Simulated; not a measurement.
Job for the program: R-CCSD(T)/aug-cc-pVDZ on CH4 (SMILES C).

Input:
```yaml
crystal:
  periodic: [false, false, false]
  atoms:
    - {symbol: C, position_ang: [-0.06824196, 0.02252586, 0.09792465]}
    - {symbol: H, position_ang: [0.13407611, -0.23224213, -0.94107395]}
    - {symbol: H, position_ang: [0.63390243, -0.50677111, 0.74136427]}
    - {symbol: H, position_ang: [0.04871745, 1.09984186, 0.22239125]}
    - {symbol: H, position_ang: [-1.09088199, -0.27278662, 0.33653979]}
basis:
  gaussian:
    orbitals: aug-cc-pVDZ
magnetization: {spin_polarized: false}
correlation: {method: ccsd_t, electrons: outside_noble_gas}
scf: {lower_state_search: off}
```

The head of its log:

```
WARN dft: RAYON_NUM_THREADS=1 ignored (pool sized by the plan → 1); use --threads N
Functional definition: HF
these checks for a lower state are left out or cut short: stability, starts, cluster_reference, orbital_swaps, neighbouring_geometries, increment
integrals: 0.03 GiB planned
572 factors; integrals over basis functions are off by at most 9.6e-4 eV
mean field: 0.07 GiB planned
mean field evaluation 1: about -1092.4798 eV, gradient 2.4e1 eV
mean field evaluation 2: about -1092.4798 eV, gradient 2.4e1 eV
mean field evaluation 4: about -1093.8746 eV, gradient 1.5e0 eV
mean field evaluation 8: about -1093.8862 eV, gradient 2.1e-6 eV
mean field -1093.88620807 eV, -40.1995766838 hartree, gradient 2.7e-6 eV, S^2 0.000000; 0 other end points of the search recorded, 0 dependent functions left out
1 core orbitals not correlated
reference -1093.88620807 eV, -40.1995766838 hartree; 4, 4 occupied and 54, 54 virtual orbitals, 572 factors
```

### Question
What total energy does the run end on?

### Answer
-40.3954 hartree (reference determinant -40.1996, T1 diagnostic 0.007).
